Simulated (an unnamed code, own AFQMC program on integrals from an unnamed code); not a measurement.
# AlBH (doublet): AFQMC on the coupled-cluster ladder at angle B1–Al2–H3 = 156.7°, 6-31G, part 4 of 4

unnamed code, Gaussian basis, and an in-house AFQMC program on its integrals; all values are calculated; 6-31G, frozen cores. The steps go on from the part before.

### 20 Phaseless AFQMC, CISD trial on UHF

It reads the integrals that the CCSD(T) run on this determinant wrote.

The run is started by

```
> afqmc ham --method phaseless --trial cisd --walkers 4000 --populations 20 --least-time 60 --time-step 0.005 --steps-per-block 50 --equilibration-blocks 28 --max-blocks 4000 --target-error 0.00016 --factor-cut 1e-05 --start spin_pure --seed 6058 --release-times 0.24,0.51,0.99,1.62,2.4 --release-step 0.03 --release-every 3 --taylor-order 6
```

Standard output:

```text
orbitals 18  electrons 4 3  factors 107 of 296
reference energy -266.95258651 Eh
CCSD correlation -0.09413502 Eh in 24 cycles, weight of the determinant in the CISD state 0.6011
energy of the start -267.068101 Eh
 block  time / (1/Eh)  mean weight  energy / Eh
     1     0.250  0.9997  -267.055363
     2     0.500  0.9997  -267.047275
     3     0.750  0.9999  -267.041998
     4     1.000  0.9999  -267.038440
     5     1.250  0.9998  -267.035480
     6     1.500  0.9999  -267.033792
     7     1.750  1.0000  -267.032360
     8     2.000  1.0000  -267.032057
     9     2.250  0.9999  -267.031364
    10     2.500  0.9999  -267.030348
    13     3.250  0.9999  -267.030183
    16     4.000  0.9999  -267.029375
    19     4.750  0.9999  -267.028992
    22     5.500  0.9998  -267.028011
    25     6.250  0.9998  -267.028086
    28     7.000  1.0001  -267.029175
    31     7.750  0.9998  -267.028748
    34     8.500  1.0000  -267.029040
    37     9.250  0.9999  -267.028089
    40    10.000  0.9999  -267.027651
    43    10.750  1.0000  -267.027014
    46    11.500  0.9996  -267.029343
    49    12.250  1.0001  -267.028667
    52    13.000  1.0000  -267.028541
    55    13.750  1.0001  -267.027667
    58    14.500  1.0001  -267.029432
    61    15.250  0.9999  -267.029428
    64    16.000  1.0000  -267.027790
    67    16.750  1.0000  -267.028038
    70    17.500  1.0003  -267.027556
    73    18.250  1.0001  -267.027473
    76    19.000  1.0001  -267.027697
    79    19.750  1.0000  -267.027907
    82    20.500  1.0001  -267.028881
    85    21.250  1.0003  -267.029315
    88    22.000  1.0000  -267.027741
    91    22.750  0.9998  -267.028038
    94    23.500  0.9996  -267.027989
    97    24.250  1.0003  -267.028066
   100    25.000  1.0000  -267.028659
   103    25.750  1.0002  -267.028230
   106    26.500  0.9996  -267.028270
   109    27.250  1.0002  -267.026838
   112    28.000  1.0001  -267.027709
   115    28.750  1.0002  -267.028515
   118    29.500  1.0002  -267.027543
   121    30.250  1.0000  -267.027082
   124    31.000  1.0003  -267.025750
   127    31.750  1.0003  -267.028102
   130    32.500  1.0002  -267.027632
   133    33.250  1.0000  -267.028090
   136    34.000  0.9998  -267.027486
   139    34.750  1.0002  -267.026487
   142    35.500  0.9996  -267.027444
   145    36.250  1.0002  -267.026680
   148    37.000  1.0000  -267.026315
error from the spread of 20 populations
released: time / (1/Eh)  energy / Eh  error  mean overlap
  0.24  -267.029302  0.001580  1.0009
  0.51  -267.027499  0.000361  1.0008
  0.99  -267.027123  0.000506  1.0017
  1.62  -267.027753  0.000228  0.9990
  2.40  -267.028076  0.000171  1.0014
energy -267.027994 +/- 0.000157 Eh
```

Energy -7266.2019 ± 0.0043 eV. The run doesn't count as converged. Caveats: constraint bias not in the error; halves of the run differ; large difference.

### 21 Phaseless AFQMC, CISD trial on UHF (settings varied)

It reads the integrals that the CCSD(T) run on this determinant wrote.

The run is started by

```
> afqmc ham --method phaseless --trial cisd --walkers 20 --populations 1 --least-time 40 --time-step 0.005 --steps-per-block 50 --equilibration-blocks 12 --max-blocks 80 --target-error 0.00064 --factor-cut 1e-05 --start spin_pure --seed 5848 --taylor-order 8
```

Standard output:

```text
orbitals 18  electrons 4 3  factors 107 of 296
reference energy -266.95258651 Eh
CCSD correlation -0.09413502 Eh in 24 cycles, weight of the determinant in the CISD state 0.6011
energy of the start -267.068101 Eh
 block  time / (1/Eh)  mean weight  energy / Eh
     1     0.250  0.9982  -267.054432
     2     0.500  1.0006  -267.036356
     3     0.750  1.0001  -267.036792
     4     1.000  1.0006  -267.035450
     5     1.250  1.0009  -267.035981
     6     1.500  1.0015  -267.032453
     7     1.750  1.0008  -267.038873
     8     2.000  0.9997  -267.038004
     9     2.250  0.9999  -267.034684
    10     2.500  0.9993  -267.033487
    11     2.750  1.0000  -267.032593
    13     3.250  1.0008  -267.033139
    15     3.750  0.9989  -267.032508
    17     4.250  1.0002  -267.034059
    19     4.750  1.0000  -267.036728
    21     5.250  0.9993  -267.026807
    23     5.750  0.9981  -267.030774
    25     6.250  0.9987  -267.022025
    27     6.750  1.0005  -267.029426
    29     7.250  0.9994  -267.033939
    31     7.750  0.9991  -267.021277
    33     8.250  0.9895  -267.001568
    35     8.750  1.0015  -267.027368
    37     9.250  1.0021  -267.015810
    39     9.750  1.0011  -267.020646
    41    10.250  0.9962  -267.032188
    43    10.750  0.9992  -267.032776
    45    11.250  1.0013  -267.043110
    47    11.750  1.0019  -267.041352
    49    12.250  1.0004  -267.037064
    51    12.750  1.0005  -267.025961
    53    13.250  1.0003  -267.037361
    55    13.750  0.9992  -267.032500
    57    14.250  1.0010  -267.039299
    59    14.750  0.9993  -267.033920
    61    15.250  1.0000  -267.029778
    63    15.750  0.9991  -267.027389
    65    16.250  1.0017  -267.037508
    67    16.750  0.9998  -267.043145
    69    17.250  0.9998  -267.047509
    71    17.750  1.0012  -267.038071
    73    18.250  0.9977  -267.042179
    75    18.750  1.0002  -267.038296
    77    19.250  0.9975  -267.033310
    79    19.750  1.0008  -267.026721
    81    20.250  1.0012  -267.036233
    83    20.750  0.9976  -267.027099
    85    21.250  1.0004  -267.057680
    87    21.750  0.9976  -267.046622
    89    22.250  0.9905  -267.073285
    91    22.750  1.0015  -267.043797
blocks merged  error / Eh  count
     1  0.001120  80
     2  0.001346  40
     4  0.001607  20
     8  0.002058  10
energy -267.033448 +/- 0.001607 Eh
```

Hardware: 1 × NVIDIA H100 80GB HBM3 with 2 threads of AMD EPYC 7R13 (Zen 3), shared host.

Energy -7266.3503 ± 0.0437 eV. The run doesn't count as converged. Caveats: constraint bias not in the error; error not settled; halves of the run differ; error above the target; large difference. The error still grows with block length (0.0366 to 0.0560 eV), so the bar may be too small.

### 22 Phaseless AFQMC, single-determinant trial on UHF (settings varied)

It reads the integrals that the CCSD(T) run on this determinant wrote.

The run is started by

```
> afqmc ham --method phaseless --trial hf --walkers 20 --populations 1 --least-time 40 --time-step 0.04 --steps-per-block 5 --equilibration-blocks 30 --max-blocks 300 --target-error 0.00064 --factor-cut 1e-05 --start determinant --seed 2603 --taylor-order 6
```

Standard output:

```text
orbitals 18  electrons 4 3  factors 107 of 296
reference energy -266.95258651 Eh
CCSD correlation -0.09413502 Eh in 24 cycles, weight of the determinant in the CISD state 0.6011
energy of the start -266.952586 Eh
 block  time / (1/Eh)  mean weight  energy / Eh
     1     0.200  1.0014  -266.970025
     2     0.400  0.9890  -266.974848
     3     0.600  1.0051  -266.980232
     4     0.800  1.0054  -266.993559
     5     1.000  1.0017  -266.989328
     6     1.200  1.0148  -266.994348
     7     1.400  1.0053  -267.006109
     8     1.600  1.0145  -267.010649
     9     1.800  1.0176  -267.014597
    10     2.000  1.0094  -267.042399
    17     3.400  0.9961  -267.020833
    25     5.000  1.0039  -267.023780
    33     6.600  1.0102  -267.032215
    41     8.200  1.0106  -267.033098
    49     9.800  1.0064  -267.030158
    57    11.400  0.9984  -267.012163
    65    13.000  0.9952  -267.028188
    73    14.600  0.9875  -267.021862
    81    16.200  0.9811  -267.013560
    89    17.800  1.0184  -267.040235
    97    19.400  1.0036  -267.042920
   105    21.000  0.9989  -267.030782
   113    22.600  1.0045  -267.046007
   121    24.200  0.9848  -267.039264
   129    25.800  0.9978  -267.044529
   137    27.400  0.9842  -267.032626
   145    29.000  0.9983  -267.040355
   153    30.600  0.9945  -267.072940
   161    32.200  1.0011  -267.039790
   169    33.800  0.9633  -267.003089
   177    35.400  0.9882  -267.040639
   185    37.000  0.9796  -267.053662
   193    38.600  1.0272  -267.043635
   201    40.200  0.9986  -267.041579
   209    41.800  0.9934  -267.053482
   217    43.400  1.0122  -267.056431
   225    45.000  1.0366  -267.077850
   233    46.600  0.9913  -267.017017
   241    48.200  1.0132  -267.029359
   249    49.800  0.9935  -267.049336
   257    51.400  1.0198  -267.030076
   265    53.000  1.0157  -267.055917
   273    54.600  1.0226  -267.055053
   281    56.200  0.9964  -267.038691
   289    57.800  1.0052  -267.018594
   297    59.400  0.9732  -267.029990
   305    61.000  0.9915  -267.051636
   313    62.600  1.0003  -267.020717
   321    64.200  0.9998  -267.025771
   329    65.800  0.9910  -267.015803
blocks merged  error / Eh  count
     1  0.000962  300
     2  0.001197  150
     4  0.001585  75
     8  0.001919  37
    16  0.002525  18
    32  0.003375  9
energy -267.037090 +/- 0.002525 Eh
```

Energy -7266.4494 ± 0.0687 eV. The run doesn't count as converged. Caveats: constraint bias not in the error; error not settled; error above the target; large difference. The error still grows with block length (0.0522 to 0.0918 eV), so the bar may be too small.

### 23 All levels side by side

On the ROHF determinant, counted from full CI (exact for this spin and basis):

| level | energy (eV) | from full CI (kcal/mol) | statistical error (kcal/mol) |
| --- | --- | --- | --- |
| HF | -7263.7181 | +73.68 |  |
| MP2 | -7265.6939 | +28.11 |  |
| CCSD | -7266.6839 | +5.29 |  |
| CCSD(T) | -7266.8329 | +1.85 |  |
| CCSDT(Q) | -7266.9127 | +0.01 |  |
| CCSDTQ | -7266.9119 | +0.03 |  |
| full CI | -7266.9130 | 0.00 |  |
| Phaseless AFQMC, CISD trial, step 0.005, 4000 walkers | -7266.8304 | +1.91 | 0.10 |

The functionals' totals stand on their own zeros and serve differences with other points: PBE -7278.034 eV; r2SCAN -7281.744 eV; PBE0 -7278.702 eV; B3LYP -7283.538 eV; wB97M-V -7281.696 eV; B2PLYP -7278.189 eV.

### 24 Results

What follows sums up all 4 parts.

```
                                        quantity                  value
                    CCSD(T) on ROHF from full CI         +1.85 kcal/mol
Phaseless AFQMC, CISD trial on ROHF from full CI  +1.91 ± 0.10 kcal/mol
```

What this shows: On ROHF the phaseless walk with the CISD trial lies +1.91 kcal/mol from full CI, 20 times its error bar: mostly the bias of the constraint. Error bars are statistical and leave out the constraint, the time step and what remains of the start.
